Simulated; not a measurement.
Relaxation of CH2 (multiplicity 3; pre-relaxed with PBE0/def2-TZVP). Method: frozen-core CCSD(T)/def2-TZVP, unrestricted.

Input:
```yaml
crystal:
  periodic: [false, false, false]
  atoms:
    - { symbol: C, position_ang: [-0.001769, 0.275956, -0.013966] }
    - { symbol: H, position_ang: [-0.995186, -0.144989, -0.007829] }
    - { symbol: H, position_ang: [0.996855, -0.130967, 0.021795] }
basis:
  gaussian: { orbitals: def2-TZVP }
correlation:
  method: ccsd_t
scf:
  omitted_lower_state_checks: [cluster_reference, increment]
magnetization:
  spin_polarized: true
  initial_magnetization: 2
relax:
  f_tol: 0.004
  max_steps: 150
  escape_saddle: false
```

Output:

```
[...]
cycle   5  -3.59513351 eV  change   -2.1e-4 eV  update   4.9e-4  0.02 s
cycle   6  -3.59526407 eV  change   -1.3e-4 eV  update   1.7e-4  0.02 s
cycle   7  -3.59527136 eV  change   -7.3e-6 eV  update   5.1e-5  0.02 s
cycle   8  -3.59526587 eV  change    5.5e-6 eV  update   1.5e-5  0.02 s
cycle   9  -3.59526589 eV  change   -1.7e-8 eV  update   4.5e-6  0.02 s
perturbative tasks: 0 of 2200
perturbative tasks: 110 of 2200
perturbative tasks: 220 of 2200
perturbative tasks: 330 of 2200
perturbative tasks: 440 of 2200
perturbative tasks: 550 of 2200
perturbative tasks: 660 of 2200
perturbative tasks: 770 of 2200
perturbative tasks: 880 of 2200
perturbative tasks: 990 of 2200
perturbative tasks: 1100 of 2200
perturbative tasks: 1210 of 2200
perturbative tasks: 1320 of 2200
perturbative tasks: 1430 of 2200
perturbative tasks: 1540 of 2200
perturbative tasks: 1650 of 2200
perturbative tasks: 1760 of 2200
perturbative tasks: 1870 of 2200
perturbative tasks: 1980 of 2200
perturbative tasks: 2090 of 2200
perturbative correction -0.08514680 eV, -0.0031290872 hartree
the calculation of the forces begins
relax step   2: F+E_penalty+E_count = -1063.23977650 eV  Δ(F+E_penalty+E_count) = -3.418e-4 eV  max|allowed force component| = 5.498e-2 eV/Å  Δτ_max = 0.0031 Å  (29 SCF iters, accepted)
these checks for a lower state are left out or cut short: starts, cluster_reference, orbital_swaps, neighbouring_geometries, increment
integrals: 0.01 GiB planned
327 factors; integrals over basis functions are off by at most 1.9e-4 eV
mean field: 0.06 GiB planned
mean field evaluation 32: about -1059.5604 eV, gradient 1.8e-6 eV
mean field -1059.56039819 eV, -38.9381264376 hartree, gradient 1.8e-6 eV, S^2 2.016341; 0 other end points of the search recorded, 0 dependent functions left out
1 core orbitals not correlated
reference -1059.56039819 eV, -38.9381264376 hartree; 4, 2 occupied and 38, 40 virtual orbitals, 327 factors
densities: 0.11 GiB planned
second order -3.05576132 eV of doubles, -0.00000000 eV of singles
coupled cluster: 0.09 GiB planned
cycle   1  -3.45269975 eV  change   -4.0e-1 eV  update   3.9e-2  0.02 s
cycle   2  -3.58184872 eV  change   -1.3e-1 eV  update   1.5e-2  0.02 s
cycle   3  -3.59364813 eV  change   -1.2e-2 eV  update   5.3e-3  0.02 s
cycle   4  -3.59406903 eV  change   -4.2e-4 eV  update   1.6e-3  0.02 s
cycle   5  -3.59427450 eV  change   -2.1e-4 eV  update   4.9e-4  0.02 s
cycle   6  -3.59440430 eV  change   -1.3e-4 eV  update   1.7e-4  0.02 s
cycle   7  -3.59441158 eV  change   -7.3e-6 eV  update   5.1e-5  0.02 s
cycle   8  -3.59440636 eV  change    5.2e-6 eV  update   1.5e-5  0.02 s
cycle   9  -3.59440633 eV  change    2.9e-8 eV  update   4.6e-6  0.02 s
perturbative tasks: 0 of 2200
perturbative tasks: 110 of 2200
perturbative tasks: 220 of 2200
perturbative tasks: 330 of 2200
perturbative tasks: 440 of 2200
perturbative tasks: 550 of 2200
perturbative tasks: 660 of 2200
perturbative tasks: 770 of 2200
perturbative tasks: 880 of 2200
perturbative tasks: 990 of 2200
perturbative tasks: 1100 of 2200
perturbative tasks: 1210 of 2200
perturbative tasks: 1320 of 2200
perturbative tasks: 1430 of 2200
perturbative tasks: 1540 of 2200
perturbative tasks: 1650 of 2200
perturbative tasks: 1760 of 2200
perturbative tasks: 1870 of 2200
perturbative tasks: 1980 of 2200
perturbative tasks: 2090 of 2200
perturbative correction -0.08512398 eV, -0.0031282487 hartree
the calculation of the forces begins
relax step   3: F+E_penalty+E_count = -1063.23992851 eV  Δ(F+E_penalty+E_count) = -1.520e-4 eV  max|allowed force component| = 8.694e-3 eV/Å  Δτ_max = 0.0042 Å  (28 SCF iters, accepted)
these checks for a lower state are left out or cut short: starts, cluster_reference, orbital_swaps, neighbouring_geometries, increment
integrals: 0.01 GiB planned
327 factors; integrals over basis functions are off by at most 1.9e-4 eV
mean field: 0.06 GiB planned
mean field -1059.56012533 eV, -38.9381164102 hartree, gradient 3.4e-6 eV, S^2 2.016367; 0 other end points of the search recorded, 0 dependent functions left out
1 core orbitals not correlated
reference -1059.56012533 eV, -38.9381164102 hartree; 4, 2 occupied and 38, 40 virtual orbitals, 327 factors
densities: 0.11 GiB planned
second order -3.05591918 eV of doubles, -0.00000000 eV of singles
coupled cluster: 0.09 GiB planned
cycle   1  -3.45288585 eV  change   -4.0e-1 eV  update   3.9e-2  0.03 s
cycle   2  -3.58208450 eV  change   -1.3e-1 eV  update   1.5e-2  0.02 s
cycle   3  -3.59389687 eV  change   -1.2e-2 eV  update   5.3e-3  0.02 s
cycle   4  -3.59431884 eV  change   -4.2e-4 eV  update   1.6e-3  0.02 s
cycle   5  -3.59452468 eV  change   -2.1e-4 eV  update   4.9e-4  0.02 s
cycle   6  -3.59465482 eV  change   -1.3e-4 eV  update   1.7e-4  0.02 s
cycle   7  -3.59466213 eV  change   -7.3e-6 eV  update   5.1e-5  0.02 s
cycle   8  -3.59465680 eV  change    5.3e-6 eV  update   1.5e-5  0.02 s
cycle   9  -3.59465678 eV  change    2.1e-8 eV  update   4.6e-6  0.02 s
perturbative tasks: 0 of 2200
perturbative tasks: 110 of 2200
perturbative tasks: 220 of 2200
perturbative tasks: 330 of 2200
perturbative tasks: 440 of 2200
perturbative tasks: 550 of 2200
perturbative tasks: 660 of 2200
perturbative tasks: 770 of 2200
perturbative tasks: 880 of 2200
perturbative tasks: 990 of 2200
perturbative tasks: 1100 of 2200
perturbative tasks: 1210 of 2200
perturbative tasks: 1320 of 2200
perturbative tasks: 1430 of 2200
perturbative tasks: 1540 of 2200
perturbative tasks: 1650 of 2200
perturbative tasks: 1760 of 2200
perturbative tasks: 1870 of 2200
perturbative tasks: 1980 of 2200
perturbative tasks: 2090 of 2200
perturbative correction -0.08514934 eV, -0.0031291804 hartree
the calculation of the forces begins
relax step   4: F+E_penalty+E_count = -1063.23993144 eV  Δ(F+E_penalty+E_count) = -2.938e-6 eV  max|allowed force component| = 4.101e-4 eV/Å  Δτ_max = 0.0004 Å  (18 SCF iters, accepted)
these checks for a lower state are left out or cut short: cluster_reference, increment
integrals: 0.01 GiB planned
327 factors; integrals over basis functions are off by at most 1.9e-4 eV
mean field: 0.06 GiB planned
mean field -1059.56012533 eV, -38.9381164102 hartree, gradient 3.4e-6 eV, S^2 2.016367; 1 other end points of the search recorded, 0 dependent functions left out
1 core orbitals not correlated
reference -1059.56012533 eV, -38.9381164102 hartree; 4, 2 occupied and 38, 40 virtual orbitals, 327 factors
densities: 0.11 GiB planned
second order -3.05591918 eV of doubles, -0.00000000 eV of singles
coupled cluster: 0.09 GiB planned
cycle   1  -3.45288585 eV  change   -4.0e-1 eV  update   3.9e-2  0.03 s
cycle   2  -3.58208450 eV  change   -1.3e-1 eV  update   1.5e-2  0.02 s
cycle   3  -3.59389687 eV  change   -1.2e-2 eV  update   5.3e-3  0.02 s
cycle   4  -3.59431884 eV  change   -4.2e-4 eV  update   1.6e-3  0.02 s
cycle   5  -3.59452468 eV  change   -2.1e-4 eV  update   4.9e-4  0.02 s
cycle   6  -3.59465482 eV  change   -1.3e-4 eV  update   1.7e-4  0.02 s
cycle   7  -3.59466213 eV  change   -7.3e-6 eV  update   5.1e-5  0.02 s
cycle   8  -3.59465680 eV  change    5.3e-6 eV  update   1.5e-5  0.02 s
cycle   9  -3.59465678 eV  change    2.1e-8 eV  update   4.6e-6  0.02 s
cycle  10  -3.59465745 eV  change   -6.7e-7 eV  update   1.2e-6  0.02 s
perturbative tasks: 0 of 2200
perturbative tasks: 110 of 2200
perturbative tasks: 220 of 2200
perturbative tasks: 330 of 2200
perturbative tasks: 440 of 2200
perturbative tasks: 550 of 2200
perturbative tasks: 660 of 2200
perturbative tasks: 770 of 2200
perturbative tasks: 880 of 2200
perturbative tasks: 990 of 2200
perturbative tasks: 1100 of 2200
perturbative tasks: 1210 of 2200
perturbative tasks: 1320 of 2200
perturbative tasks: 1430 of 2200
perturbative tasks: 1540 of 2200
perturbative tasks: 1650 of 2200
perturbative tasks: 1760 of 2200
perturbative tasks: 1870 of 2200
perturbative tasks: 1980 of 2200
perturbative tasks: 2090 of 2200
perturbative correction -0.08514937 eV, -0.0031291817 hartree
the calculation of the forces begins
Total energy: -1063.23993215 eV, -39.0733468166 hartree
Atom 0 at    -0.001813     0.282998    -0.014322 Å, force     0.000001    -0.000191     0.000010 eV/Å
Atom 1 at    -0.992297    -0.148490    -0.007608 Å, force     0.000409     0.000099     0.000001 eV/Å
Atom 2 at     0.994011    -0.134508     0.021931 Å, force    -0.000410     0.000093    -0.000011 eV/Å
Dipole moment:     0.000846    -0.134579     0.006811 e Å
Checks for a lower state left out: cluster_reference, increment
```

Vibrations at the relaxed geometry, end of the output:

```
perturbative tasks: 440 of 2200
perturbative tasks: 550 of 2200
perturbative tasks: 660 of 2200
perturbative tasks: 770 of 2200
perturbative tasks: 880 of 2200
perturbative tasks: 990 of 2200
perturbative tasks: 1100 of 2200
perturbative tasks: 1210 of 2200
perturbative tasks: 1320 of 2200
perturbative tasks: 1430 of 2200
perturbative tasks: 1540 of 2200
perturbative tasks: 1650 of 2200
perturbative tasks: 1760 of 2200
perturbative tasks: 1870 of 2200
perturbative tasks: 1980 of 2200
perturbative tasks: 2090 of 2200
perturbative correction -0.08522534 eV, -0.0031319733 hartree
the calculation of the forces begins
Total energy: -1063.23993151 eV, -39.0733467929 hartree
Atom 0 at    -0.001813     0.282998    -0.014322 Å, force     0.000001    -0.000192     0.000010 eV/Å
Atom 1 at    -0.992298    -0.148490    -0.007608 Å, force     0.000410     0.000099     0.000001 eV/Å
Atom 2 at     0.994011    -0.134508     0.021931 Å, force    -0.000411     0.000093    -0.000011 eV/Å
Dipole moment:     0.000846    -0.134579     0.006811 e Å
Vibrations: 1096.75 3137.32 3363.63 cm⁻¹, zero-point energy 0.470998 eV
Checks for a lower state left out: cluster_reference, increment
```

Outcome: the intended bonds are there; minimum. No other multiplicity that converged ends lower. <S²> of the reference = 2.02. Bonds are judged by distance (1.2 times the sum of covalent radii, 1.32 for bridging hydrogen, 1.5 where pieces are held stiffly; atoms across a flat four-ring of two O, N, S or halogen bridges, and doubly bridged s-block atoms, are not joined).
